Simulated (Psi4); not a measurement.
**A workflow on SiH4O (Si(OH)H3)**

We compute a structure relaxation (TPSS/3-21G), then the harmonic vibrations, then the energy (DLPNO-CCSD(T)/cc-pVTZ) of SiH4O (Si(OH)H3). 

Program for the calculation: Psi4 1.11.

**1. The structure to begin with**

SiH4O: 6 atoms, total charge 0, spin state singlet. As SMILES, `[H][Si]([H])([H])O`. Geometry: relaxed at GFN2-xTB. The run starts from this shape.

Bond lengths: Si1–O2 1.625 Å, O2–H3 0.953 Å, Si1–H4 1.464 Å, Si1–H5 1.464 Å, Si1–H6 1.453 Å. Angles: Si1–O2–H3 122.4°, O2–Si1–H4 110.3°, O2–Si1–H5 110.3°, O2–Si1–H6 101.4°, H4–Si1–H5 108.8°, H4–Si1–H6 112.9°, H5–Si1–H6 112.9°.

**2. A structure relaxation at TPSS/3-21G (density fitting) (run 1)**

File h4osi.dat:

```
memory 1600 mb

molecule molecule1 {
  0 1
  Si    -0.059940    -0.114970    -0.407910
  O     -0.059540    -0.091910     1.217130
  H      0.327320     0.620940     1.717260
  H      1.313150    -0.112770    -0.916850
  H     -0.760380     1.058380    -0.933190
  H     -0.760600    -1.359670    -0.676430
  units angstrom
  symmetry c1
}

set globals {
  reference    rks
  geom_maxiter 60
}

energy_value, wavefunction = optimize('tpss/3-21G', return_wfn=True)
```

Started as:

```bash
$ psi4 h4osi.dat h4osi.out -n 1
```

h4osi.out:

```text
[...]
  Running in c1 symmetry.
[...]
  Nuclear repulsion =   65.669477756288146
[...]
  Multiplicity = 1
[...]
  Nalpha       = 13
  Nbeta        = 13
[...]
    Number of basis functions: 30
[...]
   @DF-RKS iter   1:  -365.05390284320288   -2.06456e-01   2.05916e-02 DIIS/ADIIS
[...]
   @DF-RKS iter   6:  -365.19905766970584   -9.09495e-13   2.91818e-09 DIIS
[...]
    Orbital Energies [Eh]
    ---------------------
    Doubly Occupied:
       1A    -65.242129     2A    -18.799386     3A     -5.109540
       4A     -3.483876     5A     -3.481205     6A     -3.481150
       7A     -0.922294     8A     -0.518871     9A     -0.424863
      10A     -0.337796    11A     -0.333609    12A     -0.271811
      13A     -0.240754
[...]
  @DF-RKS Final Energy:  -365.19905766970584
   => Energetics <=
    Nuclear Repulsion Energy =             62.6709258185649958
    One-Electron Energy =                -629.3347307954011285
    Two-Electron Energy =                 232.4101039044424510
    DFT Exchange-Correlation Energy =     -30.9453565973121734
    Empirical Dispersion Energy =           0.0000000000000000
    VV10 Nonlocal Energy =                  0.0000000000000000
    Total Energy =                       -365.1990576697058373
[...]
 Multipole Moments:
 ------------------------------------------------------------------------------------
     Multipole            Electronic (a.u.)      Nuclear  (a.u.)        Total (a.u.)
 ------------------------------------------------------------------------------------
 L = 1.  Multiply by 2.5417464519 to convert [e a0] to [Debye]
 Dipole X            :         -0.0057588            0.3256861            0.3199273
 Dipole Y            :          0.0150686            0.5606834            0.5757519
 Dipole Z            :          1.6925943           -1.6440160            0.0485784
 Magnitude           :                                                    0.6604571
[...]
  -Total Gradient:
     Atom            X                  Y                   Z
    ------   -----------------  -----------------  -----------------
       1        0.000004278536     0.000019035000     0.000055783100
       2        0.000022423151    -0.000035422293    -0.000103988687
       3       -0.000017924525     0.000025740925    -0.000007595443
       4       -0.000014788631    -0.000030928914     0.000002641226
       5       -0.000010544950    -0.000019454675     0.000002381194
       6       -0.000004737070     0.000004228022    -0.000017766521
[...]
    Final optimized geometry and variables:
    Molecular point group: c1
    Full point group: C1
    Geometry (in Angstrom), charge = 0, multiplicity = 1:
    SI          -0.003450281900    -0.015618345429    -0.584979222368
    O           -0.015865223020    -0.010392564414     1.133201463189
    H            0.409126248759     0.761051675225     1.599552121960
    H            1.376579055288    -0.040145605416    -1.182322286467
    H           -0.729856229944     1.148406703009    -1.201010480565
    H           -0.708277660749    -1.270814557487    -0.962097722417
    Psi4 run time: 0:00:42.81
[...]
```

On the terminal:

```text
Optimizer: Optimization complete!
```

Wall time 44 s (1 thread of Intel Xeon Platinum 8259CL at 2.50GHz (Skylake/Cascade Lake), shared host); peak memory 0.48 GiB.

The path in brief:

| step | energy from the first frame kept (eV) | largest force (eV/Å) |
| --- | --- | --- |
| 0 | 0.0000 | 2.6648 |
| 1 | -0.2629 | 0.5347 |
| 2 | -0.2739 | 0.3169 |
| 3 | -0.2798 | 0.0866 |
| 4 | -0.2799 | 0.0275 |
| 5 | -0.2799 | 0.0058 |

After the run. Bond lengths: Si1–O2 1.718 Å, O2–H3 0.997 Å, Si1–H4 1.504 Å, Si1–H5 1.504 Å, Si1–H6 1.488 Å. Angles: Si1–O2–H3 117.9°, O2–Si1–H4 113.8°, O2–Si1–H5 113.8°, O2–Si1–H6 104.6°, H4–Si1–H5 107.0°, H4–Si1–H6 108.7°, H5–Si1–H6 108.7°.

**3. Vibrational wavenumbers at TPSS/3-21G (density fitting) (run 2)**

File calc.in:

```
memory 1.6 GB

molecule {
  0 1
  Si    -0.055715    -0.108906    -0.434150
  O     -0.068129    -0.103680     1.284031
  H      0.356862     0.667764     1.750381
  H      1.324315    -0.133433    -1.031493
  H     -0.782121     1.055119    -1.050181
  H     -0.760542    -1.364102    -0.811268
}

set reference rks
set t 298.15
set rotational_symmetry_number 1

frequency('tpss/3-21G')
```

Started as:

```bash
$ psi4 -i calc.in -o calc.out -n 1
```

calc.out, shortened:

```text
[...]
  Running in c1 symmetry.
[...]
  Nuclear repulsion =   62.670922900883966
[...]
  Multiplicity = 1
[...]
  Nalpha       = 13
  Nbeta        = 13
[...]
    Number of basis functions: 30
[...]
   @DF-RKS iter   1:  -365.07721368206012   -3.43330e-01   1.92628e-02 ADIIS/DIIS
[...]
   @DF-RKS iter  10:  -365.19905710735225   -2.27374e-13   3.47580e-09 DIIS
[...]
  @DF-RKS Final Energy:  -365.19905710735225
   => Energetics <=
    Nuclear Repulsion Energy =             62.6718502098713657
    One-Electron Energy =                -629.3368505335113241
    Two-Electron Energy =                 232.4113920220062255
    DFT Exchange-Correlation Energy =     -30.9454488057184527
    Empirical Dispersion Energy =           0.0000000000000000
    VV10 Nonlocal Energy =                  0.0000000000000000
    Total Energy =                       -365.1990571073522460
[...]
 Multipole Moments:
[...]
  -Total Gradient:
     Atom            X                  Y                   Z
    ------   -----------------  -----------------  -----------------
       1       -0.000035142315     0.000235914035    -0.000011281201
       2        0.000023833726     0.000056390199    -0.000106420647
       3       -0.000013712684     0.000034096444     0.000006621230
       4       -0.000013527356    -0.000046182696     0.000008605911
       5        0.000086359848    -0.000196034182     0.000164069995
       6       -0.000069257509    -0.000119792953    -0.000130240898
[...]
  ==> Harmonic Vibrational Analysis <==
[...]
  Freq [cm^-1]                 301.2103            719.4348            720.3639
[...]
  IR activ [km/mol]            136.7560            91.5827             84.5918
[...]
  Freq [cm^-1]                 779.5984            889.2479            922.9115
[...]
  IR activ [km/mol]            109.1166            76.7893             68.4884
[...]
  Freq [cm^-1]                 954.7250           1043.6796           2151.1793
[...]
  IR activ [km/mol]            122.1008            173.1867            241.0705
[...]
  Freq [cm^-1]                2161.0108           2242.5892           3500.0841
[...]
  IR activ [km/mol]            143.6488            126.7247            17.2679
[...]
  Total E_0, Enthalpy at 0 [K]                                                         -365.16172754 [Eh]
[...]
  Total H, Enthalpy at  298.15 [K]                                                     -365.15705636 [Eh]
[...]
```

Standard output:

```text
Warning: used thermodynamics relations inappropriate for low-frequency modes: ['301.2103']
```

Run time: 4.5 min. Hardware: 1 thread of Intel Xeon Platinum 8259CL at 2.50GHz (Skylake/Cascade Lake), shared host; peak memory 0.47 GiB.

**4. A single-point energy at DLPNO-CCSD(T)/cc-pVTZ (density fitting, density fitting for correlation) (run 3)**

File input.inp:

```
memory 1600 MB

molecule mol {
  Si
  O 1 1.718234
  H 2 0.996607 1 117.85248
  H 1 1.503962 2 113.81885 3 61.85841
  H 1 1.504033 4 107.04458 2 126.65052
  H 1 1.488125 4 108.67483 5 117.20636
}

set basis cc-pVTZ
set scf_type df
set freeze_core true

result, w = energy("dlpno-ccsd(t)", return_wfn=True)
print_variables()
```

Started as:

```bash
$ psi4 -i input.inp -o input.out -n 1
```

input.out:

```text
[...]
  Running in c1 symmetry.
[...]
  Nuclear repulsion =   62.670918495063802
[...]
  Multiplicity = 1
[...]
  Nalpha       = 13
  Nbeta        = 13
[...]
    Number of basis functions: 120
[...]
   @DF-RHF iter   1:  -366.10903176328054   -7.47840e-01   3.73714e-03 ADIIS/DIIS
[...]
    Orbital Energies [Eh]
    ---------------------
    Doubly Occupied:
       1A    -68.808145     2A    -20.562316     3A     -6.150374
       4A     -4.257059     5A     -4.256848     6A     -4.256670
       7A     -1.319081     8A     -0.743596     9A     -0.638966
      10A     -0.542760    11A     -0.540194    12A     -0.472884
      13A     -0.457756
[...]
  @DF-RHF Final Energy:  -366.19891312922266
   => Energetics <=
    Nuclear Repulsion Energy =             62.6709184950638019
    One-Electron Energy =                -631.7263692753972464
    Two-Electron Energy =                 202.8565376511108411
    Total Energy =                       -366.1989131292226034
[...]
 Multipole Moments:
 ------------------------------------------------------------------------------------
     Multipole            Electronic (a.u.)      Nuclear  (a.u.)        Total (a.u.)
 ------------------------------------------------------------------------------------
 L = 1.  Multiply by 2.5417464519 to convert [e a0] to [Debye]
 Dipole X            :         -0.0010378            0.0007680           -0.0002697
 Dipole Y            :          0.0520419           -0.6468950           -0.5948530
 Dipole Z            :          1.5846953           -1.6446132           -0.0599179
 Magnitude           :                                                    0.5978632
[...]
   * WARNING: This answer will likely vary from one obtained by a energy('dlpno-mp2') call
                due to lack of a semi-canonical MP2 prescreening step in DLPNO-MP2, as well
[...]
  @LCCSD(T) iter   3:  -0.012620262467 -7.100e-07  5.330e-08       11
[...]
  "DLPNO PNO TRUNCATION ERROR"      =>      -0.000389610740
  "DLPNO SC-LMP2 PAIR ENERGY"       =>       0.000000000000
[...]
```

Wall time 68 s (1 thread of Intel Xeon Platinum 8259CL at 2.50GHz (Skylake/Cascade Lake), shared host); peak memory 0.59 GiB.

**5. What came out**

```
                                                                    quantity             value
                                  run 1, TPSS/3-21G: total energy at the end     -365.19906 Eh
                                            run 1, TPSS/3-21G: dipole moment            1.68 D
                                              run 1, TPSS/3-21G: HOMO energy          -6.55 eV
                                              run 1, TPSS/3-21G: LUMO energy           0.00 eV
                                            run 1, TPSS/3-21G: HOMO–LUMO gap           6.55 eV
                               run 2, TPSS/3-21G: lowest harmonic wavenumber          301 cm⁻¹
                              run 2, TPSS/3-21G: highest harmonic wavenumber         3500 cm⁻¹
                                        run 2, TPSS/3-21G: zero-point energy       98.0 kJ/mol
run 2, TPSS/3-21G: ideal-gas entropy at 298.15 K (symmetry number 1 as used)  61.0 cal/(mol K)
                                  run 3, DLPNO-CCSD(T)/cc-pVTZ: total energy     -366.61602 Eh
           run 3, DLPNO-CCSD(T)/cc-pVTZ: HOMO energy (Hartree–Fock orbitals)         -12.46 eV
           run 3, DLPNO-CCSD(T)/cc-pVTZ: LUMO energy (Hartree–Fock orbitals)           3.20 eV
         run 3, DLPNO-CCSD(T)/cc-pVTZ: HOMO–LUMO gap (Hartree–Fock orbitals)          15.65 eV
   run 3, DLPNO-CCSD(T)/cc-pVTZ: correlation energy (6 core orbitals frozen)        -417.1 mEh
                                run 3, DLPNO-CCSD(T)/cc-pVTZ: (T) correction        -12.68 mEh
                                 run 3, DLPNO-CCSD(T)/cc-pVTZ: T1 diagnostic             0.011
```

What this shows: The optimisation (run 1, TPSS/3-21G) took 6 steps and changed the energy by -0.280 eV. All 12 modes are real, so the shape is a minimum at this level. The triples (run 3, DLPNO-CCSD(T)/cc-pVTZ) make up 3.0 % of the correlation energy.
